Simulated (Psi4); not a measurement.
# B3LYP/6-31G(d) (spherical functions) run of AlH3O (AlH2(OH))

What is the vertical singlet–triplet gap of AlH3O (AlH2(OH)) at B3LYP/6-31G* (spherical functions)? 

The results are computed with Psi4 1.11.

8 further runs of the same task are left out: 8 that didn't finish.

### Step 1. The system as given

AlH3O: 5 atoms, total charge 0, spin state singlet. SMILES: `[H][Al]([H])[OH]`. Geometry: a GFN2-xTB relaxation, a rough one for these elements and not checked as a minimum.

Bond lengths: Al1–O4 1.636 Å, Al1–H2 1.532 Å, Al1–H3 1.531 Å, O4–H5 0.949 Å. Angles: Al1–O4–H5 179.6°, H2–Al1–O4 120.0°, H3–Al1–O4 120.0°, H2–Al1–H3 120.0°.

### Step 2. Energy and forces at B3LYP/6-31G(d) (spherical functions)

job.in reads:

```
memory 1600 MB

molecule {
  0 1
  Al     0.271770     0.451120    -0.109270
  H      1.798980     0.417230    -0.221380
  H     -0.481020     1.769010    -0.311810
  O     -0.555450    -0.920030     0.226660
  H     -1.034280    -1.717330     0.415800
  symmetry c1
  no_reorient
  no_com
}

set puream true
set e_convergence 1e-09
set d_convergence 1e-08
set scf_type pk
set dft_radial_points 99
set dft_spherical_points 590

E, wfn = gradient("b3lyp/6-31G*", return_wfn=True)
oeprop(wfn, "QUADRUPOLE", "WIBERG_LOWDIN_INDICES", "LOWDIN_CHARGES")
```

Started as:

```
$ psi4 job.in job.out -n 1
```

job.out:

```text
[...]
  Running in c1 symmetry.
[...]
  Nuclear repulsion =   53.319648554988760
[...]
  Multiplicity = 1
[...]
  Nalpha       = 12
  Nbeta        = 12
[...]
    Number of basis functions: 38
[...]
   @RKS iter   1:  -319.25472786929413   -3.40887e-01   1.97943e-02 ADIIS/DIIS
[...]
   @RKS iter   9:  -319.47669446914881   -1.00613e-11   6.64300e-09 DIIS
[...]
    Orbital Energies [Eh]
    ---------------------
    Doubly Occupied:
       1A    -56.025215     2A    -19.121478     3A     -4.125956
       4A     -2.682577     5A     -2.677404     6A     -2.674621
       7A     -0.970962     8A     -0.539335     9A     -0.372707
      10A     -0.334951    11A     -0.325227    12A     -0.278246
[...]
  @RKS Final Energy:  -319.47669446914881
   => Energetics <=
    Nuclear Repulsion Energy =             53.3196485549887598
    One-Electron Energy =                -548.9108134084933681
    Two-Electron Energy =                 199.0875812363901503
    DFT Exchange-Correlation Energy =     -22.9731108520343206
    Empirical Dispersion Energy =           0.0000000000000000
    VV10 Nonlocal Energy =                  0.0000000000000000
    Total Energy =                       -319.4766944691488106
[...]
  -Total Gradient:
     Atom            X                  Y                   Z
    ------   -----------------  -----------------  -----------------
       1       -0.005501487758    -0.008854174668     0.002230253014
       2       -0.016783217869     0.001863009549     0.000918270184
       3        0.009664451005    -0.013923820343     0.001988191878
       4        0.011967922303     0.019777792786    -0.004860834261
       5        0.000654352705     0.001140545350    -0.000276728464
[...]
 Multipole Moments:
 ------------------------------------------------------------------------------------
     Multipole            Electronic (a.u.)      Nuclear  (a.u.)        Total (a.u.)
 ------------------------------------------------------------------------------------
 L = 1.  Multiply by 2.5417464519 to convert [e a0] to [Debye]
 Dipole X            :          0.8906288           -1.1846882           -0.2940594
 Dipole Y            :          1.4501309           -1.9403141           -0.4901832
 Dipole Z            :         -0.4047982            0.5203928            0.1155946
 Magnitude           :                                                    0.5831917
 L = 2.  Multiply by 1.3450342976 to convert [e a0^2] to [Debye ang]
 Quadrupole XX       :        -44.0857521           28.4464173          -15.6393348
 Quadrupole XY       :        -24.2860340           26.2755954            1.9895613
[...]
```

Run time: 14 s. Hardware: 1 thread of Intel Xeon at 2.50GHz (Skylake/Cascade Lake), shared host; peak memory 0.52 GiB.

### Step 3. The triplet

input.inp reads:

```
memory 1600 mb

molecule molecule1 {
  0 3
  Al
  H 1 1.531694
  H 1 1.531192 2 119.97083
  O 1 1.636213 3 119.99109 2 -179.99625
  H 4 0.949073 3 151.19093 1 -179.26139
  symmetry c1
  no_reorient
  no_com
}

set globals {
  basis 6-31G*
  reference uks
  puream true
  e_convergence 1e-09
  d_convergence 1e-08
  scf_type pk
  dft_radial_points 99
  dft_spherical_points 590
  maxiter 200
}

result, w = gradient("b3lyp", return_wfn=True)
```

Started as:

```
$ psi4 -n 1 input.inp input.out
```

input.out:

```text
[...]
  Running in c1 symmetry.
[...]
  Nuclear repulsion =   53.319658214667015
[...]
  Multiplicity = 3
[...]
  Nalpha       = 13
  Nbeta        = 11
[...]
    Number of basis functions: 38
[...]
   @UKS iter   1:  -319.03727503246671   -1.23434e-01   2.01043e-02 DIIS/ADIIS
[...]
   @UKS iter  14:  -319.27923639131507   -2.27374e-13   5.20020e-09 DIIS
[...]
   @S^2 Observed:                2.007286813E+00
[...]
    Orbital Energies [Eh]
    ---------------------
    Alpha Occupied:
       1A    -56.029738     2A    -19.181690     3A     -4.135228
       4A     -2.688094     5A     -2.688069     6A     -2.687857
       7A     -1.029741     8A     -0.583825     9A     -0.443443
      10A     -0.406013    11A     -0.374101    12A     -0.362462
      13A     -0.099783
    Alpha Virtual:
      14A     -0.010430    15A      0.042198    16A      0.087466
      17A      0.103257    18A      0.118747    19A      0.182212
      20A      0.218022    21A      0.272167    22A      0.440926
      23A      0.516371    24A      0.555612    25A      0.557649
[...]
  @UKS Final Energy:  -319.27923639131507
   => Energetics <=
    Nuclear Repulsion Energy =             53.3196582146670153
    One-Electron Energy =                -548.0880146760778189
    Two-Electron Energy =                 198.3694477175426414
    DFT Exchange-Correlation Energy =     -22.8803276474469293
    Empirical Dispersion Energy =           0.0000000000000000
    VV10 Nonlocal Energy =                  0.0000000000000000
    Total Energy =                       -319.2792363913150666
[...]
 Multipole Moments:
 ------------------------------------------------------------------------------------
     Multipole            Electronic (a.u.)      Nuclear  (a.u.)        Total (a.u.)
 ------------------------------------------------------------------------------------
 L = 1.  Multiply by 2.5417464519 to convert [e a0] to [Debye]
 Dipole X            :         -0.0007691            0.0053536            0.0045845
 Dipole Y            :         -0.6742496            0.1063599           -0.5678897
 Dipole Z            :         -0.3891923            0.0630244           -0.3261679
 Magnitude           :                                                    0.6549085
[...]
  -Total Gradient:
     Atom            X                  Y                   Z
    ------   -----------------  -----------------  -----------------
       1       -0.000007307333    -0.020641282538    -0.012053457667
       2       -0.000021013162    -0.000874002902    -0.026504177651
       3       -0.000021200055    -0.023525106238     0.012537300478
       4        0.000214481709     0.039467918970     0.022802174663
       5       -0.000164927987     0.005576610713     0.003220549287
[...]
```

Run time: 28 s. Hardware: 1 thread of Intel Xeon at 2.50GHz (Skylake/Cascade Lake), shared host; peak memory 0.52 GiB.

### Step 4. Results

At B3LYP/6-31G* (spherical functions):

| quantity | value |
| --- | --- |
| singlet: total energy | -319.47669 Eh |
| singlet: dipole moment | 1.48 D |
| singlet: HOMO energy | -7.57 eV |
| singlet: LUMO energy | -0.75 eV |
| singlet: HOMO–LUMO gap | 6.82 eV |
| singlet: largest force on an atom | 1.215 eV/Å |
| triplet: total energy | -319.27924 Eh |
| triplet: dipole moment | 1.66 D |
| triplet: HOMO energy (highest over α and β) | -2.72 eV |
| triplet: ⟨S²⟩ | 2.007 |
| triplet: largest force on an atom | 2.344 eV/Å |
| vertical energy of the triplet above the singlet | 5.373 eV |

What this shows: At this shape the triplet lies 5.37 eV (124 kcal/mol) above the singlet. The largest force (singlet) is 1.21 eV/Å: the shape isn't a stationary point for this species at this level.
